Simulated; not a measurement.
Mulliken charges of `N=C(O)F` from ωB97M-V/def2-TZVPP (PBE0-D4/def2-TZVP geometry).

| atom | x (Å) | y (Å) | z (Å) | charge (e) |
| --- | --- | --- | --- | --- |
| N1 | -0.166 | 0.942 | -0.456 | -0.306 |
| C2 | -0.079 | -0.235 | -0.050 | 0.352 |
| O3 | 0.686 | -0.650 | 0.947 | -0.236 |
| F4 | -0.735 | -1.278 | -0.539 | -0.168 |
| H5 | -0.813 | 1.030 | -1.230 | 0.136 |
| H6 | 1.149 | 0.127 | 1.282 | 0.222 |

**Question.** By hand: the dipole of these point charges (1 e Å = 4.8032 D).

**Answer.** Σ q r = (0.129, 0.165, 0.106) e Å, of length 0.235 e Å = 1.13 D.

**Question.** How does the dipole of the full density compare? (Best estimate.)

**Answer.** Computed: (0.057, 0.079, 0.046) e Å, 0.52 D; the point charges give 2.17 times that, at 3° from its direction.

Point charges leave out the atoms' own dipoles, such as those of lone pairs, and Mulliken's split depends on the basis, so the two needn't agree.

Wall-clock times of runs on this molecule (6 atoms): PBE0-D4/def2-TZVPP single point, 1.2 s; PBE0-D4/def2-TZVP vibrational analysis, 36 s. They ran on 2 threads of Arm Neoverse V2. The hosts were shared, and the program was a development build.
